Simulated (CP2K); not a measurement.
# PM3 run of C3H4ClN (SMILES ClC1=NCC1)

What is the vertical singlet–triplet gap of C3H4ClN at PM3? 

The calculation is run with CP2K 2026.2.

1 further run of the same task is left out (set aside as unsound or not needed).

### 1 The system as given

C3H4ClN: 9 atoms, total charge 0, spin state singlet. As SMILES, `ClC1=NCC1`. The coordinates come from a PBE0-D4/def2-TZVP relaxation.

Bond lengths: Cl1–C2 1.710 Å, C2–N3 1.272 Å, N3–C4 1.493 Å, C2–C5 1.491 Å, C4–C5 1.545 Å, C4–H6 1.091 Å, C4–H7 1.091 Å, C5–H8 1.090 Å, C5–H9 1.090 Å. Some angles: Cl1–C2–N3 127.4°, Cl1–C2–C5 130.8°, N3–C2–C5 101.8°, C2–N3–C4 88.8°, N3–C4–C5 90.0°, C2–C5–C4 79.5°, N3–C4–H6 112.1°, N3–C4–H7 112.1°, C5–C4–H6 115.7°, C5–C4–H7 115.7°.

### 2 Energy and gradient at PM3

molecule.inp

```
&GLOBAL
  PROJECT molecule
  RUN_TYPE ENERGY_FORCE
  PRINT_LEVEL MEDIUM
&END GLOBAL

&FORCE_EVAL
  METHOD QS
  &DFT
    &QS
      METHOD PM3
      EPS_DEFAULT 1.0E-10
      &SE
        &COULOMB
          CUTOFF [angstrom] 50
          RC_RANGE [angstrom] 0
        &END COULOMB
        &EXCHANGE
          CUTOFF [angstrom] 50
          RC_RANGE [angstrom] 0
        &END EXCHANGE
      &END SE
    &END QS
    &POISSON
      PERIODIC NONE
      POISSON_SOLVER ANALYTIC
    &END POISSON
    &SCF
      SCF_GUESS ATOMIC
      EPS_SCF 1.0E-06
      MAX_SCF 80
      ADDED_MOS 8
      &DIAGONALIZATION
        ALGORITHM STANDARD
      &END DIAGONALIZATION
      &MIXING
        METHOD DIRECT_P_MIXING
        ALPHA 0.4
      &END MIXING
    &END SCF
    &PRINT
      &MOMENTS
        PERIODIC F
        REFERENCE COM
        MAX_MOMENT 1
      &END MOMENTS
      &MO ON
        ENERGIES T
        OCCUPATION_NUMBERS T
        NDIGITS 6
        &EACH
          QS_SCF 0
        &END EACH
        ADD_LAST NUMERIC
      &END MO
      &HIRSHFELD OFF
      &END HIRSHFELD
    &END PRINT
  &END DFT
  &SUBSYS
    &CELL
      ABC 19 19.9 18.3
      PERIODIC NONE
    &END CELL
    &COORD
      UNIT bohr
      Cl    -2.0068891    -4.5223036    -1.5091353
      C     -0.4028896    -1.8131922    -0.7829135
      N      1.8179165    -1.2033776    -1.4698290
      C      1.5338907     1.2116924    -0.0383614
      C     -1.1589690     0.4168736     0.7647722
      H      1.6482191     2.8602895    -1.2706518
      H      2.9099893     1.3736419     1.4879704
      H     -2.7172372     1.5372922     0.0147399
      H     -1.4567899     0.0519675     2.7709054
    &END COORD
    &TOPOLOGY
      &CENTER_COORDINATES
      &END CENTER_COORDINATES
    &END TOPOLOGY
  &END SUBSYS
  &PRINT
    &FORCES ON
    &END FORCES
  &END PRINT
&END FORCE_EVAL
```

On the command line:

```
$ OMP_NUM_THREADS=1 cp2k.psmp -i molecule.inp -o molecule.out
```

The log of the run:

```text
CP2K| version string:                                       CP2K version 2026.2
[...]
 GLOBAL| Method name                                                        CP2K
[...]
 GLOBAL| Run type                                                   ENERGY_FORCE
[...]
                             - Atoms:                                          9
[...]
                             - Spherical basis functions:                     24
[...]
 Number of electrons:                                                         28
[...]
     1 P_Mix/Diag. 0.40E+00    0.0     0.78416690       -26.0183809363 -2.60E+01
[...]
    17 DIIS/Diag.  0.26E-06    0.0     0.00000052       -32.8664611419 -5.61E-12
  *** SCF run converged in    17 steps ***
  Core-core repulsion energy [eV]:                           1981.68006081729595
  Core Hamiltonian energy [eV]:                             -1355.63260099786044
  Two-electron integral energy [eV]:                        -3040.77869991886382
  Electronic energy [eV]:                                   -2876.02195095729212
  Total energy [eV]:                                         -894.34189013999617
  Atomic reference energy [eV]:                               896.21792625241665
  Heat of formation [kcal/mol]:                                43.26242393251607
[...]
 SE_DIPOLE| Moment [Debye]          1.43966552      -1.48078888      -1.45647498
 SE_DIPOLE| Derivative [a.u.]       0.00000000       0.00000000       0.00000000
 ENERGY| Total FORCE_EVAL ( QS ) energy [hartree]            -32.866461141943695
 FORCES| Atomic forces [hartree/bohr]
 FORCES|   Atom     x               y               z               |f|
 FORCES|      1  7.06110691E-03  1.54440060E-02  5.08882847E-03   1.77277389E-02
 FORCES|      2 -8.06937683E-02 -7.90318235E-02 -5.67702779E-03   1.13091742E-01
 FORCES|      3  4.76109590E-02  1.49990878E-02 -1.36909760E-02   5.17611715E-02
 FORCES|      4  2.33644030E-02  3.53934903E-02  8.38738265E-03   4.32312696E-02
 FORCES|      5  3.57478894E-03 -1.14979236E-03 -2.22621453E-03   4.36545182E-03
 FORCES|      6  1.78010515E-03  6.78715912E-03 -2.78111108E-03   7.54777332E-03
 FORCES|      7  5.20077681E-03  2.74049371E-03  4.71784021E-03   7.53766552E-03
 FORCES|      8 -5.34000128E-03  4.04532402E-03  6.70453977E-05   6.69960859E-03
 FORCES|      9 -2.55837028E-03  7.72055006E-04  6.11423270E-03   6.67271826E-03
 FORCES| Sum     3.33066907E-16  6.80011603E-16 -6.76542156E-16
 FORCES| Total atomic force                                       1.01541057E-15
[...]
```

Wall time 0.44 s (1 thread of Arm Neoverse N1, shared host); peak memory 0.14 GiB.

### 3 The triplet, same level

job.inp

```
&FORCE_EVAL
 METHOD QS
 &DFT
  MULTIPLICITY 3
  LSD T
  &QS
   METHOD PM3
   EPS_DEFAULT 1.0E-10
   &SE
    &COULOMB
     CUTOFF [angstrom] 50
     RC_RANGE [angstrom] 0
    &END COULOMB
    &EXCHANGE
     CUTOFF [angstrom] 50
     RC_RANGE [angstrom] 0
    &END EXCHANGE
   &END SE
  &END QS
  &POISSON
   PERIODIC NONE
   POISSON_SOLVER ANALYTIC
  &END POISSON
  # self-consistent field
  &SCF
   SCF_GUESS ATOMIC
   EPS_SCF 1.0E-06
   MAX_SCF 150
   ADDED_MOS 2
   &DIAGONALIZATION
    ALGORITHM STANDARD
   &END DIAGONALIZATION
   &MIXING
    METHOD DIRECT_P_MIXING
    ALPHA 0.4
   &END MIXING
  &END SCF
  # extra output
  &PRINT
   &MOMENTS
    PERIODIC F
    REFERENCE COM
    MAX_MOMENT 1
   &END MOMENTS
   &MO ON
    ENERGIES T
    OCCUPATION_NUMBERS T
    NDIGITS 6
    &EACH
     QS_SCF 0
    &END EACH
    ADD_LAST NUMERIC
   &END MO
   &HIRSHFELD OFF
   &END HIRSHFELD
  &END PRINT
 &END DFT
 # structure
 &SUBSYS
  &CELL
   ABC 19 19.9 18.3
   PERIODIC NONE
  &END CELL
  &COORD
   UNIT bohr
   Cl    -2.0068891    -4.5223036    -1.5091353
   C     -0.4028896    -1.8131922    -0.7829135
   N      1.8179165    -1.2033776    -1.4698290
   C      1.5338907     1.2116924    -0.0383614
   C     -1.1589690     0.4168736     0.7647722
   H      1.6482191     2.8602895    -1.2706518
   H      2.9099893     1.3736419     1.4879704
   H     -2.7172372     1.5372922     0.0147399
   H     -1.4567899     0.0519675     2.7709054
  &END COORD
  &TOPOLOGY
   &CENTER_COORDINATES
   &END CENTER_COORDINATES
  &END TOPOLOGY
 &END SUBSYS
 # extra output
 &PRINT
  &FORCES ON
  &END FORCES
 &END PRINT
&END FORCE_EVAL

&GLOBAL
 PROJECT_NAME job
 RUN_TYPE ENERGY_FORCE
 PRINT_LEVEL MEDIUM
&END GLOBAL
```

On the command line:

```
$ OMP_NUM_THREADS=1 cp2k.psmp -i job.inp > job.out 2>&1
```

The log of the run:

```text
CP2K| version string:                                       CP2K version 2026.2
[...]
 GLOBAL| Method name                                                        CP2K
[...]
 GLOBAL| Run type                                                   ENERGY_FORCE
[...]
                             - Atoms:                                          9
[...]
                             - Spherical basis functions:                     24
[...]
 Number of electrons:                                                         15
[...]
     1 P_Mix/Diag. 0.40E+00    0.0     0.41202921       -26.0183809363 -2.60E+01
[...]
    30 DIIS/Diag.  0.23E-06    0.0     0.00000045       -32.7289872248 -4.90E-12
  *** SCF run converged in    30 steps ***
  Core-core repulsion energy [eV]:                           1981.68006081729595
  Core Hamiltonian energy [eV]:                             -1348.11102208910984
  Two-electron integral energy [eV]:                        -3048.34014667830479
  Electronic energy [eV]:                                   -2872.28109542826223
  Total energy [eV]:                                         -890.60103461096628
  Atomic reference energy [eV]:                               896.21792625241665
  Heat of formation [kcal/mol]:                               129.52860862678560
[...]
 SE_DIPOLE| Moment [Debye]          1.45515007      -0.40727722      -0.88666424
 SE_DIPOLE| Derivative [a.u.]       0.00000000       0.00000000       0.00000000
 ENERGY| Total FORCE_EVAL ( QS ) energy [hartree]            -32.728987224823840
 FORCES| Atomic forces [hartree/bohr]
 FORCES|   Atom     x               y               z               |f|
 FORCES|      1 -1.52462733E-02 -2.53649531E-02 -6.66234854E-03   3.03350718E-02
 FORCES|      2 -9.67904079E-02 -5.89295204E-02  1.24037938E-02   1.13995287E-01
 FORCES|      3  7.59019656E-02  3.33553427E-02 -1.67079994E-02   8.45744910E-02
 FORCES|      4  2.56278928E-02  3.45151278E-02  6.89379224E-03   4.35385726E-02
 FORCES|      5  9.52562157E-03  1.73129419E-03 -3.36152981E-03   1.02486452E-02
 FORCES|      6  2.38772915E-03  7.01642104E-03 -2.79101953E-03   7.91967201E-03
 FORCES|      7  5.72064089E-03  3.07872553E-03  4.51653701E-03   7.91223039E-03
 FORCES|      8 -4.78163597E-03  3.72700910E-03  2.07373660E-04   6.06610610E-03
 FORCES|      9 -2.34553286E-03  8.70553027E-04  5.50140060E-03   6.04357473E-03
 FORCES| Sum     1.11022302E-16  3.05311332E-16 -1.66533454E-16
 FORCES| Total atomic force                                       3.65067599E-16
[...]
```

It took 0.52 s on 1 thread of Arm Neoverse N1, shared host; peak memory 0.14 GiB.

### 4 What came out

At PM3:

```
                                          quantity           value
                             singlet: total energy    -32.86646 Eh
                            singlet: dipole moment          2.53 D
                              singlet: HOMO energy       -10.28 eV
                              singlet: LUMO energy         0.36 eV
                            singlet: HOMO–LUMO gap        10.65 eV
singlet: heat of formation at this unrelaxed shape   43.3 kcal/mol
                 singlet: largest force on an atom      5.815 eV/Å
                             triplet: total energy    -32.72899 Eh
                            triplet: dipole moment          1.75 D
       triplet: HOMO energy (highest over α and β)        -6.78 eV
        triplet: LUMO energy (lowest over α and β)        -3.08 eV
triplet: heat of formation at this unrelaxed shape  129.5 kcal/mol
                 triplet: largest force on an atom      5.862 eV/Å
  vertical energy of the triplet above the singlet        3.741 eV
```

What this shows: At this shape the triplet lies 3.74 eV (86 kcal/mol) above the singlet. The largest force (singlet) is 5.82 eV/Å: the shape isn't a stationary point for this species at this level.
